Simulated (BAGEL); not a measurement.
**A workflow on singlet [BH2]+**

Aim: the energy (singlet [BH2]+, HF/cc-pVDZ), then the energy (doublet BH2, NEVPT2(3,3)/cc-pVDZ), then the energy (doublet BH2, CASPT2(3,3)/cc-pVDZ) of BH2. 

The results are computed with BAGEL 1.2.2.

6 further runs of the same task are left out: 6 set aside as unsound or not needed.

### 1 Starting point

The species is [BH2]+ (3 atoms), meant as a singlet with charge +1. SMILES of the parent species: `[BH2]`. The coordinates come from a PBE0-D4/def2-TZVP relaxation. That shape belongs to the parent species and isn't relaxed for this state.

Bond lengths: B1–H2 1.191 Å, B1–H3 1.191 Å. Angles: H2–B1–H3 129.4°.

### 2 A single-point energy at HF/cc-pVDZ (density fitting with svp-jkfit) (run 1)

hf.json

```json
{ "bagel" : [

{
  "title" : "molecule",
  "basis" : "cc-pvdz.json",
  "df_basis" : "svp-jkfit",
  "angstrom" : "false",
  "geometry" : [
    { "atom" : "B", "xyz" : [     0.50090781,    -0.31687495,     0.24514850 ] },
    { "atom" : "H", "xyz" : [     0.55193231,     1.91792084,     0.51183232 ] },
    { "atom" : "H", "xyz" : [    -1.05286280,    -1.60113282,    -0.75701106 ] }
  ]
},

{
  "title" : "hf",
  "charge" : 1
},

{
  "title" : "print",
  "file" : "orbitals.molden",
  "orbitals" : "true"
}

]}
```

The basis set cc-pVDZ is read from a file made from the Basis Set Exchange's data (not shown).

Command:

```sh
$ BAGEL_NUM_THREADS=1 BAGEL hf.json > hf.out
```

The log of the run:

```text
* using 1 threads per process

  ===============================================================
  ===============================================================

  *** Geometry ***

  { "atom" : "B", "xyz" : [      0.500908,     -0.316875,      0.245148 ] },
  { "atom" : "H", "xyz" : [      0.551932,      1.917921,      0.511832 ] },
  { "atom" : "H", "xyz" : [     -1.052863,     -1.601133,     -0.757011 ] },

  Number of auxiliary basis functions:      111

  Since a DF basis is specified, we compute 2- and 3-index integrals:
    o Being stored without compression. Storage requirement is 0.001 GB

  Number of basis functions:       24
  Number of electrons      :        7

    * METHOD: MOLECULE                             0.01

  *** RHF ***

  === Nuclear Repulsion ===
     4.6877275159

      * DIIS with orbital gradients will be used.

  === RHF iteration (cc-pvdz.json) ===
      0        -25.39809733          0.02099098           0.00
      1        -25.43506763          0.00490538           0.00
      2        -25.43718575          0.00094413           0.00
      3        -25.43725693          0.00017513           0.00
      4        -25.43725894          0.00001664           0.00
      5        -25.43725896          0.00000129           0.00
      6        -25.43725896          0.00000008           0.00
      7        -25.43725896          0.00000001           0.00
      8        -25.43725896          0.00000000           0.00
    * SCF iteration converged.

    * Permanent dipole moment:
           (   -0.311025,     0.196725,    -0.152223) a.u.

    * METHOD: HF                                   0.02

    * METHOD: PRINT                                0.00

  ===============================================================
```

Wall time 0.18 s (1 thread of Arm Neoverse V2, shared host).

### 3 Doublet neutral BH2: a single-point energy at NEVPT2(3,3)/cc-pVDZ (density fitting with svp-jkfit) (run 2)

job.json

```json
{ "bagel": [

{
  "title": "molecule",
  "basis": "cc-pvdz.json",
  "df_basis": "svp-jkfit",
  "angstrom": false,
  "geometry": [
    { "atom": "B", "xyz": [     0.50090781,    -0.31687495,     0.24514850 ] },
    { "atom": "H", "xyz": [     0.55193231,     1.91792084,     0.51183232 ] },
    { "atom": "H", "xyz": [    -1.05286280,    -1.60113282,    -0.75701106 ] }
  ]
},

{
  "title": "hf",
  "charge": 1
},

{
  "title": "casscf",
  "nstate": 1,
  "nact": 3,
  "nclosed": 2,
  "nspin": 1,
  "active": [3, 4, 6],
  "maxiter": 200,
  "natocc": true
},

{
  "title": "nevpt2",
  "nstate": 1,
  "nact": 3,
  "nclosed": 2,
  "nspin": 1,
  "active": [3, 4, 6],
  "maxiter": 200,
  "natocc": true,
  "ncore": 1
},

{
  "title": "print",
  "file": "orbitals.molden",
  "orbitals": true
}

]}
```

The basis set cc-pVDZ is read from a file made from the Basis Set Exchange's data (not shown).

Command:

```sh
$ BAGEL_NUM_THREADS=1 BAGEL job.json > job.out
```

The log of the run:

```text
* using 1 threads per process

  ===============================================================
  ===============================================================

  *** Geometry ***

  { "atom" : "B", "xyz" : [      0.500908,     -0.316875,      0.245148 ] },
  { "atom" : "H", "xyz" : [      0.551932,      1.917921,      0.511832 ] },
  { "atom" : "H", "xyz" : [     -1.052863,     -1.601133,     -0.757011 ] },

  Number of auxiliary basis functions:      111

  Since a DF basis is specified, we compute 2- and 3-index integrals:
    o Being stored without compression. Storage requirement is 0.001 GB

  Number of basis functions:       24
  Number of electrons      :        7

    * METHOD: MOLECULE                             0.01

  *** RHF ***

  === Nuclear Repulsion ===
     4.6877275159

      * DIIS with orbital gradients will be used.

  === RHF iteration (cc-pvdz.json) ===
      0        -25.39809733          0.02099098           0.00
      1        -25.43506763          0.00490538           0.00
      2        -25.43718575          0.00094413           0.00
      3        -25.43725693          0.00017513           0.00
      4        -25.43725894          0.00001664           0.00
      5        -25.43725896          0.00000129           0.00
      6        -25.43725896          0.00000008           0.00
      7        -25.43725896          0.00000001           0.00
      8        -25.43725896          0.00000000           0.00
    * SCF iteration converged.

    * Permanent dipole moment:
           (   -0.311025,     0.196725,    -0.152223) a.u.

    * METHOD: HF                                   0.02

  ---------------------------
      CASSCF calculation
  ---------------------------

    ==== Active orbitals : =====
         Orbital 3
         Orbital 4
         Orbital 6
    ============================

    * nstate   :      1
    * nclosed  :      2
    * nact     :      3
    * nvirt    :     19
  === CASSCF iteration (cc-pvdz.json) ===

    * Using the second-order algorithm

      0  0       -25.72490719     4.24e-02      0.00

      1  0       -25.75357029     2.16e-03      0.00

      2  0       -25.75692794     1.49e-03      0.00

      3  0       -25.75733827     2.17e-04      0.00

      4  0       -25.75734273     3.60e-05      0.00

      5  0       -25.75734280     4.78e-06      0.00

      6  0       -25.75734280     7.59e-07      0.00

      7  0       -25.75734280     1.44e-07      0.00

      8  0       -25.75734280     3.00e-08      0.00

      9  0       -25.75734280     6.54e-09      0.00

    * Second-order optimization converged. *

     guess   0:   closed 1..                  open .1.

  === FCI iteration ===

      0  0       -25.75151247     3.10e-02      0.00
      1  0       -25.75734050     4.22e-04      0.00
      2  0       -25.75734280     5.53e-06      0.00
      3  0       -25.75734280     1.49e-09      0.00
      4  0 *     -25.75734280     8.39e-12      0.00

     * ci vector, state   0, <S^2> = 0.7500
       2a.     0.9980390547
       .a2     0.0613762070

    * METHOD: CASSCF                               0.04

    * freezing 1 orbital

  === DF-NEVPT2 calculation ===

    * 3-index integral transformation done
    * assembly done

      NEVPT2 correlation energy:   -0.0626710287      0.00

          (+0)     -0.0091940272
          (+0)'    -0.0129494221
          (+1)     -0.0009744315
          (+1)'    -0.0004994487
          (+2)     -0.0015207551
          (-1)     -0.0209969449
          (-1)'    -0.0025799182
          (-2)     -0.0139560810

      NEVPT2 total energy:        -25.8200138304

    * METHOD: NEVPT2                               0.01

    * METHOD: PRINT                                0.00

  ===============================================================
```

Run time: 0.24 s. Hardware: 1 thread of Arm Neoverse V2, shared host.

### 4 Doublet neutral BH2: a single-point energy at CASPT2(3,3)/cc-pVDZ (density fitting with svp-jkfit) (run 3)

caspt2.json

```json
{ "bagel" : [

{
  "title" : "molecule",
  "basis" : "cc-pvdz.json",
  "df_basis" : "svp-jkfit",
  "angstrom" : "false",
  "geometry" : [
    { "atom" : "B", "xyz" : [     0.50090781,    -0.31687495,     0.24514850 ] },
    { "atom" : "H", "xyz" : [     0.55193231,     1.91792084,     0.51183232 ] },
    { "atom" : "H", "xyz" : [    -1.05286280,    -1.60113282,    -0.75701106 ] }
  ]
},

{ "title" : "hf", "charge" : 1 },

{
  "title" : "casscf",
  "nstate" : 1,
  "nact" : 3,
  "nclosed" : 2,
  "charge" : 0,
  "nspin" : 1,
  "active" : [3, 4, 6],
  "maxiter" : 200,
  "natocc" : "true"
},

{ "title" : "print", "file" : "orbitals.molden", "orbitals" : "true" },

{ "title" : "smith", "method" : "caspt2", "ms" : "true", "xms" : "true", "sssr" : "true", "shift" : 0.2, "shift_imag" : "true", "ncore" : 1 }

]}
```

The basis set cc-pVDZ is read from a file made from the Basis Set Exchange's data (not shown).

Command:

```sh
$ BAGEL_NUM_THREADS=1 BAGEL caspt2.json > caspt2.out
```

The log of the run:

```text
* using 1 threads per process

  ===============================================================
  ===============================================================

  *** Geometry ***

  { "atom" : "B", "xyz" : [      0.500908,     -0.316875,      0.245148 ] },
  { "atom" : "H", "xyz" : [      0.551932,      1.917921,      0.511832 ] },
  { "atom" : "H", "xyz" : [     -1.052863,     -1.601133,     -0.757011 ] },

  Number of auxiliary basis functions:      111

  Since a DF basis is specified, we compute 2- and 3-index integrals:
    o Being stored without compression. Storage requirement is 0.001 GB

  Number of basis functions:       24
  Number of electrons      :        7

    * METHOD: MOLECULE                             0.01

  *** RHF ***

  === Nuclear Repulsion ===
     4.6877275159

      * DIIS with orbital gradients will be used.

  === RHF iteration (cc-pvdz.json) ===
      0        -25.39809733          0.02099098           0.00
      1        -25.43506763          0.00490538           0.00
      2        -25.43718575          0.00094413           0.00
      3        -25.43725693          0.00017513           0.00
      4        -25.43725894          0.00001664           0.00
      5        -25.43725896          0.00000129           0.00
      6        -25.43725896          0.00000008           0.00
      7        -25.43725896          0.00000001           0.00
      8        -25.43725896          0.00000000           0.00
    * SCF iteration converged.

    * Permanent dipole moment:
           (   -0.311025,     0.196725,    -0.152223) a.u.

    * METHOD: HF                                   0.02

  ---------------------------
      CASSCF calculation
  ---------------------------

    ==== Active orbitals : =====
         Orbital 3
         Orbital 4
         Orbital 6
    ============================

    * nstate   :      1
    * nclosed  :      2
    * nact     :      3
    * nvirt    :     19
  === CASSCF iteration (cc-pvdz.json) ===

    * Using the second-order algorithm

      0  0       -25.72490719     4.24e-02      0.00

      1  0       -25.75357029     2.16e-03      0.00

      2  0       -25.75692794     1.49e-03      0.00

      3  0       -25.75733827     2.17e-04      0.00

      4  0       -25.75734273     3.60e-05      0.00

      5  0       -25.75734280     4.78e-06      0.00

      6  0       -25.75734280     7.59e-07      0.00

      7  0       -25.75734280     1.44e-07      0.00

      8  0       -25.75734280     3.00e-08      0.00

      9  0       -25.75734280     6.54e-09      0.00

    * Second-order optimization converged. *

     guess   0:   closed 1..                  open .1.

  === FCI iteration ===

      0  0       -25.75151247     3.10e-02      0.00
      1  0       -25.75734050     4.22e-04      0.00
      2  0       -25.75734280     5.53e-06      0.00
      3  0       -25.75734280     1.49e-09      0.00
      4  0 *     -25.75734280     8.39e-12      0.00

     * ci vector, state   0, <S^2> = 0.7500
       2a.     0.9980390547
       .a2     0.0613762070

    * METHOD: CASSCF                               0.04

    * METHOD: PRINT                                0.00

  === SMITH program ===

    * freezing 1 orbital

    * Approximate memory requirement for SMITH calulation per MPI process:
      o Storage requirement for T-amplitude, lambda, and residual is 0.00 GB
      o Storage requirement for MO integrals is 0.00 GB
    * Calculating and saving rdm4f

    * Zeroth order energy : state  0       -1.1264797523

    * CASPT2 iteration is performed using orthogonal basis

      -------------------------------------------  CASPT2 iteration  ---------------------------------------------------
       #      aibj      arbs      arbi      airj      risj      airs      arst      rist         Etot      error   time
      ------------------------------------------------------------------------------------------------------------------

       0  -0.00909  -0.01704  -0.02132  -0.00089  -0.00172  -0.01135  -0.00258  -0.00052   -0.0645126  0.0036670   0.00
       1  -0.00911  -0.01707  -0.02134  -0.00090  -0.00179  -0.01147  -0.00265  -0.00056   -0.0648845  0.0005363   0.00
       2  -0.00911  -0.01707  -0.02134  -0.00090  -0.00179  -0.01148  -0.00266  -0.00056   -0.0648968  0.0000955   0.00
       3  -0.00911  -0.01707  -0.02134  -0.00090  -0.00179  -0.01148  -0.00266  -0.00056   -0.0648972  0.0000163   0.00
       4  -0.00911  -0.01707  -0.02134  -0.00090  -0.00179  -0.01148  -0.00266  -0.00056   -0.0648972  0.0000028   0.00
       5  -0.00911  -0.01707  -0.02134  -0.00090  -0.00179  -0.01148  -0.00266  -0.00056   -0.0648972  0.0000006   0.00

      ------------------------------------------------------------------------------------------------------------------

    * CASPT2 energy : state  0      -25.8227857591
        w/o shift correction        -25.8222399716
        reference weight              0.9729635031

    * METHOD: SMITH                                0.03

  ===============================================================
```

Run time: 0.26 s. Hardware: 1 thread of Arm Neoverse V2, shared host.

### 5 Results

| quantity | value |
| --- | --- |
| run 1, HF/cc-pVDZ: total energy | -25.43726 Eh |
| run 1, HF/cc-pVDZ: HOMO energy | -23.43 eV |
| run 1, HF/cc-pVDZ: LUMO energy | -7.80 eV |
| run 1, HF/cc-pVDZ: HOMO–LUMO gap | 15.64 eV |
| doublet neutral BH2, run 2: total energy | -25.82001 Eh |
| doublet neutral BH2, run 3: total energy | -25.82279 Eh |
